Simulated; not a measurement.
Compare A (`F/C=C/Cl`) with its isomer B (`C=C(F)Cl`).

Computed with an electronic-structure code on PBE0-D4/def2-TZVP structures; ΔE is electronic, products minus reactants. CCSD(T)/CBS adds triple-zeta CCSD(T) − MP2 to the extrapolated MP2 energy (def2 sets, frozen cores). DFT in def2-TZVPP. B3LYP here is the variant with VWN-RPA as its local correlation; programs differ in this.

A:

Z-matrix (Å, degrees):
```
C
C 1 1.320
F 1 1.333 2 120.7
H 1 1.083 2 125.5 3 -179.9
Cl 2 1.713 1 121.4 3 180.0
H 2 1.081 1 122.6 3 -0.0
```

B:

Z-matrix (Å, degrees):
```
C
C 1 1.318
H 1 1.081 2 119.5
H 1 1.079 2 120.5 3 -180.0
F 2 1.324 1 122.7 3 -0.0
Cl 2 1.709 1 125.5 3 -180.0
```

(1) Which isomer does CCSD(T)/CBS put lower? Give the gap. (Best estimate.)

(2) Give E(B) − E(A) in kcal/mol with B3LYP-D4, B3LYP, r2SCAN-D4, CCSD/def2-TZVPP, B2PLYP, PBE-D4, CCSD(T)/def2-TZVPP. (An estimate is asked.)

(3) Does the order hold for the free energy at 298.15 K (harmonic terms from PBE0-D4)? (Best estimate.)

Largest T1 diagnostic: 0.011.

Results:

(1) The calculation gave: B, by 2.9 kcal/mol.

(2) The program gave: B3LYP-D4 -3.0, B3LYP -2.8, r2SCAN-D4 -4.2, CCSD/def2-TZVPP -2.7, B2PLYP -3.0, PBE-D4 -3.6, CCSD(T)/def2-TZVPP -2.9. None reverses the order clearly.

(3) Computed: Yes: G(B) − G(A) = -3.0 kcal/mol.

In def2-TZVPP, CCSD(T) changes the Hartree–Fock value by −1.0 kcal/mol (the triples alone add −0.2 kcal/mol) and MP2 changes it by −1.6 kcal/mol. Leaving LDA and LC-ωPBE aside and taking each functional with its dispersion term where it has one, the values, not all of them listed here, spread over 1.4 kcal/mol, from r2SCAN-D4 to BHLYP-D4. LDA lies −1.0 kcal/mol from PBE without D4.

Wall-clock times of runs on species here (6 atoms): PBE-D4/def2-TZVPP single point (2 runs), 1.4 to 2.6 s each; PBE0-D4/def2-TZVPP single point (2 runs), 1.7 to 3.2 s each; B3LYP-D4/def2-TZVPP single point (2 runs), 2.3 to 4.5 s each; r2SCAN-D4/def2-TZVPP single point (2 runs), 3 to 4.4 s each; CCSD(T)/def2-TZVPP single point (2 runs), 21 to 25 s each; PBE0-D4/def2-TZVP vibrational analysis (2 runs), 45 to 73 s each. They ran on 2 threads (processor not recorded). The program was a development build.
